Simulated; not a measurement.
Input file for the program: U-B3LYP/cc-pV(T+d)Z on H2S (SMILES S), a point of a bond scan (R = 3.088 Å). Files ending in .json are basis or fitting sets from the Basis Set Exchange.

Input:
```yaml
crystal:
  periodic: [false, false, false]
  atoms:
    - {symbol: S, position_ang: [-0.00036763, 0.10310938, 0.00000000]}
    - {symbol: H, position_ang: [-2.22433126, -2.03921136, 0.00000000]}
    - {symbol: H, position_ang: [2.23881582, -2.02329837, 0.00000000]}
basis:
  gaussian:
    orbitals: cc-pV_T+d_Z.json
hamiltonian:
  xc: {name: B3LYP}
magnetization: {spin_polarized: true, initial_magnetization: 0}
```

It printed:

```
WARN dft: RAYON_NUM_THREADS=2 ignored (pool sized by the plan → 2); use --threads N
Functional definition: B3LYP
integrals: 0.01 GiB planned
421 factors; their error is unknown
mean field: 0.15 GiB planned
mean field evaluation 1: about -10852.3246 eV, gradient 2.5e1 eV
mean field evaluation 2: about -10821.2018 eV, gradient 5.1e1 eV
mean field evaluation 4: about -10859.1650 eV, gradient 1.0e0 eV
mean field evaluation 8: about -10859.1791 eV, gradient 2.4e-2 eV
mean field evaluation 16: about -10859.1810 eV, gradient 6.7e-4 eV
mean field evaluation 32: about -10861.4467 eV, gradient 8.2e-2 eV
mean field evaluation 64: about -10861.4467 eV, gradient 9.9e-3 eV
mean field evaluation 96: about -10861.3033 eV, gradient 3.8e0 eV
mean field -10861.44670532 eV, -399.1508042674 hartree, gradient 5.1e-7 eV, S^2 1.854198; 9 other end points of the search recorded, 0 dependent functions left out
reference -10861.44691296 eV, -399.1508118982 hartree; 9, 9 occupied and 58, 58 virtual orbitals, 421 factors
Total energy: -10861.44691296 eV, -399.1508118982 hartree
```

The run converged. Its determinant has ⟨S²⟩ = 1.85, a mixture of spin states.

Cost: around 4 core-seconds (rough).
